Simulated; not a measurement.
Born–Oppenheimer molecular dynamics of BFH$_{4}$ (6 atoms, charge 0, multiplicity 1). It starts at the highest image of a converged band, a first-order saddle point between two minima.

Level of theory: RKS B3LYP/def2-SVP.

* ensemble: NVE (velocity Verlet)
* time step: 0.5 fs
* steps asked: 200
* starting velocities drawn for: 300 K
* seed: 5134

First frame:

```xyz
6
Properties=species:S:1:pos:R:3
B 0.011 -0.223 0.020
F 0.015 0.048 1.635
H 1.056 0.123 -0.456
H -1.059 0.066 -0.440
H 0.048 -1.518 0.276
H 0.042 -1.022 1.229
```

Question: What does the run give?

Answer: All steps were run.

```
steps done                                               : 200
time covered                                             : 100 fs
mean temperature over the second half                    : 2918 K
spread of the potential energy over the second half      : 18.0 meV per atom
mean potential energy of the second half above the start : -225.7 meV per atom
```

The conserved energy stayed within 0.31 meV per atom of its start (net change -0.022 meV per atom), so the integration is sound. The kinetic energy rose, since the run started high on the potential surface and went downhill. It ends in pieces (BFH2 + H2), so much of that is their flight and rotation, not heat. A run of 0.1 ps of so small a system gives no equilibrium averages. The orbitals stay closed-shell, which can raise the energy where a bond breaks towards radicals; this wasn't checked here.

Question: What happens to the structure?

Answer: Between its relaxed ends the band would form B1–H5, F2–H6 and break B1–F2, H5–H6. These pairs go: B1–H5 1.32 → 10.44 Å, F2–H6 1.14 → 10.61 Å, B1–F2 1.64 → 1.34 Å, H5–H6 1.07 → 0.79 Å. In the last frame they stand as before the step (other bonds may differ from the relaxed reactants and products). It ends as BFH2 + H2. Pairs count as bonded within 1.25 times the sum of covalent radii (0.12 Å more for H–H). This is one draw of velocities; another would differ in detail.

Question: How do temperature and energy run in time?

Answer: 
```json
{"time (fs)": "0", "T (K)": "300", "potential energy less start (eV)": "0.000", "conserved less start (meV/atom)": "0.00"}
{"time (fs)": "5", "T (K)": "186", "potential energy less start (eV)": "0.059", "conserved less start (meV/atom)": "0.06"}
{"time (fs)": "10", "T (K)": "521", "potential energy less start (eV)": "-0.114", "conserved less start (meV/atom)": "0.08"}
{"time (fs)": "15", "T (K)": "1833", "potential energy less start (eV)": "-0.792", "conserved less start (meV/atom)": "0.05"}
{"time (fs)": "20", "T (K)": "3176", "potential energy less start (eV)": "-1.488", "conserved less start (meV/atom)": "-0.23"}
{"time (fs)": "25", "T (K)": "2471", "potential energy less start (eV)": "-1.122", "conserved less start (meV/atom)": "0.08"}
{"time (fs)": "30", "T (K)": "3288", "potential energy less start (eV)": "-1.546", "conserved less start (meV/atom)": "-0.19"}
{"time (fs)": "35", "T (K)": "2929", "potential energy less start (eV)": "-1.359", "conserved less start (meV/atom)": "0.01"}
{"time (fs)": "40", "T (K)": "2599", "potential energy less start (eV)": "-1.189", "conserved less start (meV/atom)": "-0.02"}
{"time (fs)": "45", "T (K)": "2977", "potential energy less start (eV)": "-1.384", "conserved less start (meV/atom)": "0.00"}
{"time (fs)": "50", "T (K)": "3129", "potential energy less start (eV)": "-1.463", "conserved less start (meV/atom)": "-0.10"}
{"time (fs)": "55", "T (K)": "2885", "potential energy less start (eV)": "-1.337", "conserved less start (meV/atom)": "-0.13"}
{"time (fs)": "60", "T (K)": "2956", "potential energy less start (eV)": "-1.374", "conserved less start (meV/atom)": "-0.01"}
{"time (fs)": "65", "T (K)": "2968", "potential energy less start (eV)": "-1.379", "conserved less start (meV/atom)": "0.02"}
{"time (fs)": "70", "T (K)": "2729", "potential energy less start (eV)": "-1.256", "conserved less start (meV/atom)": "-0.02"}
{"time (fs)": "75", "T (K)": "3094", "potential energy less start (eV)": "-1.445", "conserved less start (meV/atom)": "-0.13"}
{"time (fs)": "80", "T (K)": "3070", "potential energy less start (eV)": "-1.433", "conserved less start (meV/atom)": "-0.05"}
{"time (fs)": "85", "T (K)": "2622", "potential energy less start (eV)": "-1.200", "conserved less start (meV/atom)": "0.05"}
{"time (fs)": "90", "T (K)": "3251", "potential energy less start (eV)": "-1.527", "conserved less start (meV/atom)": "-0.14"}
{"time (fs)": "95", "T (K)": "2837", "potential energy less start (eV)": "-1.312", "conserved less start (meV/atom)": "0.00"}
{"time (fs)": "100", "T (K)": "2724", "potential energy less start (eV)": "-1.254", "conserved less start (meV/atom)": "-0.02"}
```

Time of the run: 100 s on 1 thread of Intel(R) Xeon(R) 6975P-C (Granite Rapids), with other jobs on the host, peak memory 0.093 GiB.
